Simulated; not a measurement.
Input file for the program: R-PBE0/def2-TZVPPD on CH4O (SMILES CO) with ghost functions. Files ending in .json are basis or fitting sets from the Basis Set Exchange.

Input:
```yaml
crystal:
  periodic: [false, false, false]
  atoms:
    - {symbol: C, position_ang: [-0.06289605, 0.09151950, 0.18393658]}
    - {symbol: O, position_ang: [-0.99763197, 0.34782817, 1.23622151]}
    - {symbol: H, position_ang: [-0.10074025, -0.95065651, -0.14280775]}
    - {symbol: H, position_ang: [0.92528051, 0.29589392, 0.59031464]}
    - {symbol: H, position_ang: [-0.23885687, 0.75136112, -0.66895246]}
    - {symbol: H, position_ang: [-1.88981927, 0.16802778, 0.92249143]}
basis:
  gaussian:
    orbitals: def2-TZVPPD.json
    ghost_atoms:
      - {symbol: O, position_ang: [-0.05734226, -1.03124040, 3.44645444]}
      - {symbol: Si, position_ang: [1.03718209, -0.23706595, 4.37549558]}
      - {symbol: H, position_ang: [-0.47824978, -0.54037223, 2.71678857]}
      - {symbol: H, position_ang: [2.12729348, 0.35983270, 3.55687809]}
      - {symbol: H, position_ang: [1.61961319, -1.23111543, 5.30261129]}
      - {symbol: H, position_ang: [0.42422945, 0.86211353, 5.16544337]}
hamiltonian:
  xc: {name: PBE0}
scf: {lower_state_search: off}
```

The head of its log:

```
WARN dft: RAYON_NUM_THREADS=1 ignored (pool sized by the plan → 1); use --threads N
Functional definition: PBE0
these checks for a lower state are left out or cut short: stability, starts, cluster_reference, orbital_swaps, neighbouring_geometries, increment
integrals: 0.24 GiB planned
1286 factors; their error is unknown
mean field: 1.92 GiB planned
mean field evaluation 1: about -3142.3484 eV, gradient 4.8e1 eV
mean field evaluation 2: about -3138.2967 eV, gradient 6.8e1 eV
```

**Question.** What total energy does the run end on?

**Answer.** -115.6413 hartree.
